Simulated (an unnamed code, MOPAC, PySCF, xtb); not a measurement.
Pair of molecules: CH4O (SMILES CO) (first 6 atoms) with CH5N (SMILES CN); geometry from B3LYP-D3(BJ)/def2-TZVP, rigid monomers moved along the line of their centres of mass till H6···N8 is 3.39 Å.
(charge 0, multiplicity 1):
```xyz
13

C      0.7367     0.2766     0.2620
O      0.5017    -0.9136     0.9811
H     -0.1938     0.7666    -0.0550
H      1.3031     0.0207    -0.6346
H      1.3266     1.0048     0.8358
H      0.0076    -0.6872     1.7961
C      0.2394     0.1585     5.7694
N     -0.9730    -0.1196     4.9911
H      0.7458     1.0241     5.3418
H      0.9177    -0.6901     5.6840
H      0.0581     0.3549     6.8319
H     -1.6145     0.6638     5.0234
H     -1.4660    -0.9230     5.3631
```

Monomers are frozen at their geometry in the pair; levels with a basis set take the counterpoise correction. Rows marked so take none.

Frozen-core correlation. Rows in 6-311+G**, 6-31G* carry no dispersion term and start afresh at each structure (6-31G* with six Cartesian d functions). MP2/6-31G* freezes PySCF's default core. The state that AM1, PM3, PM6 reach isn't checked.

The values were computed with the unnamed code; MOPAC for AM1, PM3, PM6 (differences of heats of formation); PySCF for 6-311+G** rows, 6-31G* rows; xtb for the GFN methods.

```csv
level,interaction energy (kcal/mol)
AM1,-0.81
PM3,-0.67
PM6,-1.34
GFN2-xTB,-1.51
HF/6-31G* (no counterpoise),-2.35
B3LYP/6-311+G** (no counterpoise),-2.01
PBE0/def2-TZVPPD,?
MP2/6-31G* (no counterpoise),?
CCSD(T)/aug-cc-pVDZ,-2.03
```

Problem. Complete the blanks.

Solution. 
- PBE0/def2-TZVPPD, interaction energy (kcal/mol): -1.89
- MP2/6-31G* (no counterpoise), interaction energy (kcal/mol): -2.71
